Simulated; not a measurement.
Nudged elastic band run: CH$_{5}$B

Input file:

```yaml
crystal:
  periodic: [false, false, false]
  atoms:
    - { symbol: B, position_ang: [0.154716, 0.020717, 0.085668] }
    - { symbol: H, position_ang: [0.178555, 0.263526, 1.272015] }
    - { symbol: H, position_ang: [1.186648, -0.327852, -0.444304] }
    - { symbol: C, position_ang: [-1.179134, 0.064138, -0.709354] }
    - { symbol: H, position_ang: [-1.583447, -0.962022, -0.562771] }
    - { symbol: H, position_ang: [-1.942664, 0.745199, -0.305629] }
    - { symbol: H, position_ang: [-1.076773, 0.196294, -1.796225] }
basis:
  gaussian: { orbitals: def2-SVP }
hamiltonian:
  xc: pbe0
neb:
  order_check: false
  images: 5
  f_tol: 0.03
  max_iterations: 60
  final_atoms:
    - { symbol: B, position_ang: [-0.65434118, -0.36758202, -0.2054758] }
    - { symbol: H, position_ang: [2.14316623, 0.04061178, 1.0809743] }
    - { symbol: H, position_ang: [2.82787312, 0.25319215, 1.34375453] }
    - { symbol: C, position_ang: [-1.91488882, -0.04279631, -1.02044782] }
    - { symbol: H, position_ang: [-2.61492285, -0.89729564, -0.99618176] }
    - { symbol: H, position_ang: [-2.41377538, 0.84679706, -0.59405926] }
    - { symbol: H, position_ang: [-1.63521012, 0.16707298, -2.06916419] }
  initial_path:
    images:
      - { positions_ang: [[0.154716, 0.020717, 0.085668], [0.178555, 0.263526, 1.272015], [1.186648, -0.327852, -0.444304], [-1.179134, 0.064138, -0.709354], [-1.583447, -0.962022, -0.562771], [-1.942664, 0.745199, -0.305629], [-1.076773, 0.196294, -1.796225]] }
      - { positions_ang: [[0.1028889, 0.01431789, 0.05755175], [0.40780975, 0.16778253, 1.21049597], [1.24854204, -0.20778997, -0.22448919], [-1.24763043, 0.04211346, -0.7401303], [-1.69471547, -0.96079947, -0.58116536], [-1.96681734, 0.77818965, -0.3561029], [-1.11217644, 0.1661859, -1.82675998]] }
      - { positions_ang: [[0.0510618, 0.00791878, 0.02943551], [0.6370645, 0.07203907, 1.14897694], [1.31043607, -0.08772794, -0.00467438], [-1.31612687, 0.02008892, -0.7709066], [-1.80598393, -0.95957694, -0.59955972], [-1.99097069, 0.81118031, -0.40657679], [-1.14757988, 0.1360778, -1.85729495]] }
      - { positions_ang: [[-0.0007653, 0.00151968, 0.00131926], [0.86631924, -0.0237044, 1.08745791], [1.37233011, 0.0323341, 0.21514043], [-1.3846233, -0.00193562, -0.8016829], [-1.9172524, -0.95835441, -0.61795409], [-2.01512403, 0.84417096, -0.45705069], [-1.18298332, 0.1059697, -1.88782993]] }
      - { positions_ang: [[-0.21862393, -0.12151422, -0.06761242], [1.29193491, -0.00226568, 1.0852967], [1.85751111, 0.10595345, 0.59134513], [-1.56137847, -0.01555585, -0.87460454], [-2.14980921, -0.93800149, -0.74402998], [-2.14800782, 0.84504633, -0.50272021], [-1.33372559, 0.12633746, -1.94827468]] }
      - { positions_ang: [[-0.43648255, -0.24454812, -0.13654411], [1.71755057, 0.01917305, 1.0831355], [2.34269212, 0.1795728, 0.96754983], [-1.73813365, -0.02917608, -0.94752618], [-2.38236603, -0.91764856, -0.87010587], [-2.2808916, 0.84592169, -0.54838974], [-1.48446786, 0.14670522, -2.00871943]] }
      - { positions_ang: [[-0.65434118, -0.36758202, -0.2054758], [2.14316623, 0.04061178, 1.0809743], [2.82787312, 0.25319215, 1.34375453], [-1.91488882, -0.04279631, -1.02044782], [-2.61492285, -0.89729564, -0.99618176], [-2.41377538, 0.84679706, -0.59405926], [-1.63521012, 0.16707298, -2.06916419]] }
```

Launched with:

```bash
$ dft run input.yaml --threads 1 --pin off --max-ram 2048MiB --backend cpu --events-out ev --progress --plain --runs-dir out
```

Output, in part (warnings, iteration lines, the closing report on the highest movable image, with atoms numbered from 0):

```
NEB end point (image 0): max|allowed force component| = 1.936e-2 eV/Å (the criterion of neb.relax_end_points is 1.000e-2)
NEB end point (image 6): max|allowed force component| = 9.534e-3 eV/Å (the criterion of neb.relax_end_points is 1.000e-2)
NEB iter   1: max|band force component| = 5.160e0 eV/Å  barrier→ = 5.0569 eV  barrier← = 1.3533 eV  Δτ_max = 0.1989 Å  (148 SCF iters)
NEB iter   2: max|band force component| = 2.444e0 eV/Å  barrier→ = 5.1609 eV  barrier← = 1.4573 eV  Δτ_max = 0.1971 Å  (132 SCF iters)
NEB iter   3: max|band force component| = 1.940e0 eV/Å  barrier→ = 6.0912 eV  barrier← = 2.3876 eV  Δτ_max = 0.1987 Å  (134 SCF iters)
NEB iter   4: max|band force component| = 1.795e0 eV/Å  barrier→ = 5.0455 eV  barrier← = 1.3419 eV  Δτ_max = 0.2000 Å  (124 SCF iters)
NEB iter   5: max|band force component| = 1.585e0 eV/Å  barrier→ = 4.4226 eV  barrier← = 0.7190 eV  Δτ_max = 0.1033 Å  (124 SCF iters)
NEB iter   6: max|band force component| = 1.322e0 eV/Å  barrier→ = 4.2556 eV  barrier← = 0.5520 eV  Δτ_max = 0.0503 Å  (125 SCF iters)
NEB iter   7: max|band force component| = 9.369e-1 eV/Å  barrier→ = 4.1598 eV  barrier← = 0.4562 eV  Δτ_max = 0.0505 Å  (122 SCF iters)
NEB iter   8: max|band force component| = 6.730e-1 eV/Å  barrier→ = 4.0877 eV  barrier← = 0.3841 eV  Δτ_max = 0.1008 Å  (123 SCF iters)
NEB iter   9: max|band force component| = 6.873e-1 eV/Å  barrier→ = 3.9698 eV  barrier← = 0.2663 eV  Δτ_max = 0.0503 Å  (118 SCF iters)
NEB iter  10: max|band force component| = 3.462e-1 eV/Å  barrier→ = 3.9157 eV  barrier← = 0.2121 eV  CI = image 3  Δτ_max = 0.1009 Å  (117 SCF iters)
NEB iter  11: max|band force component| = 5.890e-1 eV/Å  barrier→ = 3.9385 eV  barrier← = 0.2349 eV  CI = image 3  Δτ_max = 0.1008 Å  (125 SCF iters)
NEB iter  12: max|band force component| = 5.917e-1 eV/Å  barrier→ = 3.9600 eV  barrier← = 0.2564 eV  CI = image 3  Δτ_max = 0.1020 Å  (122 SCF iters)
NEB iter  13: max|band force component| = 6.436e-1 eV/Å  barrier→ = 3.9661 eV  barrier← = 0.2625 eV  CI = image 3  Δτ_max = 0.0507 Å  (122 SCF iters)
NEB iter  14: max|band force component| = 5.472e-1 eV/Å  barrier→ = 3.9742 eV  barrier← = 0.2706 eV  CI = image 3  Δτ_max = 0.1017 Å  (108 SCF iters)
NEB iter  15: max|band force component| = 5.466e-1 eV/Å  barrier→ = 3.9959 eV  barrier← = 0.2923 eV  CI = image 3  Δτ_max = 0.0501 Å  (117 SCF iters)
NEB iter  16: max|band force component| = 8.233e-1 eV/Å  barrier→ = 3.9934 eV  barrier← = 0.2898 eV  CI = image 3  Δτ_max = 0.0250 Å  (111 SCF iters)
NEB iter  17: max|band force component| = 2.143e-1 eV/Å  barrier→ = 3.9858 eV  barrier← = 0.2823 eV  CI = image 3  Δτ_max = 0.0501 Å  (111 SCF iters)
NEB iter  18: max|band force component| = 2.374e-1 eV/Å  barrier→ = 3.9710 eV  barrier← = 0.2675 eV  CI = image 3  Δτ_max = 0.0502 Å  (110 SCF iters)
NEB iter  19: max|band force component| = 2.442e-1 eV/Å  barrier→ = 3.9622 eV  barrier← = 0.2587 eV  CI = image 3  Δτ_max = 0.1011 Å  (110 SCF iters)
NEB iter  20: max|band force component| = 2.470e-1 eV/Å  barrier→ = 3.9461 eV  barrier← = 0.2426 eV  CI = image 3  Δτ_max = 0.1002 Å  (119 SCF iters)
NEB iter  21: max|band force component| = 1.219e0 eV/Å  barrier→ = 3.9345 eV  barrier← = 0.2310 eV  CI = image 3  Δτ_max = 0.0502 Å  (117 SCF iters)
NEB iter  22: max|band force component| = 4.377e-1 eV/Å  barrier→ = 3.9295 eV  barrier← = 0.2259 eV  CI = image 3  Δτ_max = 0.0977 Å  (120 SCF iters)
NEB iter  23: max|band force component| = 2.722e-1 eV/Å  barrier→ = 3.9250 eV  barrier← = 0.2214 eV  CI = image 3  Δτ_max = 0.0574 Å  (116 SCF iters)
NEB iter  24: max|band force component| = 9.776e-2 eV/Å  barrier→ = 3.9216 eV  barrier← = 0.2180 eV  CI = image 3  Δτ_max = 0.0547 Å  (115 SCF iters)
NEB iter  25: max|band force component| = 4.387e-2 eV/Å  barrier→ = 3.9200 eV  barrier← = 0.2164 eV  CI = image 3  Δτ_max = 0.0240 Å  (119 SCF iters)
NEB iter  26: max|band force component| = 3.193e-2 eV/Å  barrier→ = 3.9196 eV  barrier← = 0.2160 eV  CI = image 3  Δτ_max = 0.0282 Å  (113 SCF iters)
NEB iter  27: max|band force component| = 3.002e-2 eV/Å  barrier→ = 3.9194 eV  barrier← = 0.2159 eV  CI = image 3  Δτ_max = 0.0243 Å  (114 SCF iters)
NEB iter  28: max|band force component| = 5.815e-2 eV/Å  barrier→ = 3.9201 eV  barrier← = 0.2165 eV  CI = image 3  Δτ_max = 0.0122 Å  (107 SCF iters)
NEB iter  29: max|band force component| = 2.283e-2 eV/Å  barrier→ = 3.9194 eV  barrier← = 0.2158 eV  CI = image 3  Δτ_max = 0.0000 Å  (209 SCF iters)
Total energy: -1786.45965229 eV, -65.6511813159 hartree
Atom 0 at    -0.356366    -0.651533     0.456208 Å, force    -0.003599     0.017256     0.006592 eV/Å
Atom 1 at     0.923464    -0.006250     0.659820 Å, force     0.006246    -0.011835    -0.006297 eV/Å
Atom 2 at     0.912061     0.601006     0.045965 Å, force    -0.004283     0.007280     0.008100 eV/Å
Atom 3 at    -1.260455    -0.086586    -0.687828 Å, force    -0.000395    -0.022542    -0.010652 eV/Å
Atom 4 at    -2.195189    -0.666037    -0.720503 Å, force     0.002014     0.004444     0.001494 eV/Å
Atom 5 at    -1.516065     0.977596    -0.539834 Å, force     0.003307     0.002485     0.005299 eV/Å
Atom 6 at    -0.769548    -0.168197    -1.674428 Å, force    -0.003290     0.002911    -0.004535 eV/Å
Dipole moment:    -0.070164     0.327669    -0.368780 e Å
```

The run converged. Neighbouring images differ by up to 3.2 eV, so the band resolves the path poorly. A vibrational analysis at the climbing image gives one clearly imaginary mode, 560i cm⁻¹: a first-order saddle point. The orbitals stay closed-shell, which can raise the energy where a bond breaks towards radicals; this wasn't checked here.

Final band (atoms are numbered from 1 in the order of the input):

| image | path coordinate (Å) | energy (kJ/mol) | B1–H2 (Å) | B1–H3 (Å) | H2–H3 (Å) |
| --- | --- | --- | --- | --- | --- |
| 0 | 0.00 | 0.0 | 1.21 | 1.21 | 2.08 |
| 1 | 1.02 | 0.2 | 1.21 | 1.21 | 2.08 |
| 2 | 2.03 | 67.4 | 1.17 | 1.22 | 1.74 |
| 3 | 3.05 | 378.2 | 1.45 | 1.83 | 0.86 |
| 4 | 4.34 | 359.1 | 2.57 | 3.16 | 0.76 |
| 5 | 5.62 | 358.0 | 2.96 | 3.67 | 0.76 |
| 6 | 6.91 | 357.3 | 3.11 | 3.86 | 0.76 |

Run time: 2.4 min on 1 thread of Arm Neoverse V1, on a shared host, peak memory 0.095 GiB.
